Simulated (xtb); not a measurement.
xtb input:

```bash
xtb mol.xyz --gfn 1 --sp --chrg 1 --uhf 1
```
mol.xyz:
```
8

C     -0.71022460     0.07832482     0.06152043
C      0.71022460    -0.07832482    -0.06152043
H     -1.28075570    -0.41847643    -0.79118062
H     -1.08454656     1.05197896    -0.39815009
H     -1.16860170    -0.11789931     1.02449045
H      1.08454656    -1.05197896     0.39815009
H      1.28075570     0.41847643     0.79118062
H      1.16860170     0.11789931    -1.02449045
```

Which total energy does the run end on?

-6.85491 Eh (GFN1-xTB).
